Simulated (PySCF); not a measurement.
# Substituent chemical shifts

Parent skeleton `[CH:1]#[CH:2]`; one hydrogen on atom 1 is replaced by X. Hydrogens on one atom are averaged.

Computed data (PySCF): geometry from GFN2-xTB, PBE0/pcSseg-1 with gauge-including orbitals. Gas phase, a single conformation, relativity neglected.

Shifts are taken against calculated references (same method and geometry level): TMS for ¹³C (σ = 186.93 ppm) and ¹H (σ = 31.72 ppm).

Parent (X = H): C1 76.4, C2 76.4, H(C2) 1.03 ppm. Effects are Δδ = δ(X) − δ(H), positive for deshielding.

Q: Order these by the shift of C1, most shielded first.
A. X = CONMe2
B. X = CH3
C. X = COOH
D. X = iPr
E. X = nPr
F. X = CH=NMe

A: C (+1.5 ppm), A (+3.6 ppm), B (+7.9 ppm), F (+9.8 ppm), E (+12.8 ppm), D (+18.2 ppm).

Q: Order these by the shift of H(C2), most shielded first.
A. X = tBu
B. X = CH=NMe
C. X = CHO
D. X = CH3
E. X = COOH
F. X = nPr

A: D (+0.15 ppm), F (+0.31 ppm), A (+0.50 ppm), E (+1.33 ppm), B (+1.56 ppm), C (+2.07 ppm).

Q: Order these by the shift of C2, most shielded first.
A. X = COOH
B. X = CH=NMe
C. X = iPr
D. X = 2-thienyl

A: C (-1.8 ppm), A (+8.2 ppm), B (+10.8 ppm), D (+16.7 ppm).

Time and hardware: 10 timed runs behind this (PBE0/pcSseg-1 NMR shielding; inputs of 4 to 16 atoms) took 1.2 to 19 s of wall time each (median 8.5 s), on one thread of Arm Neoverse V2 (where recorded). Some hosts were shared with other jobs.
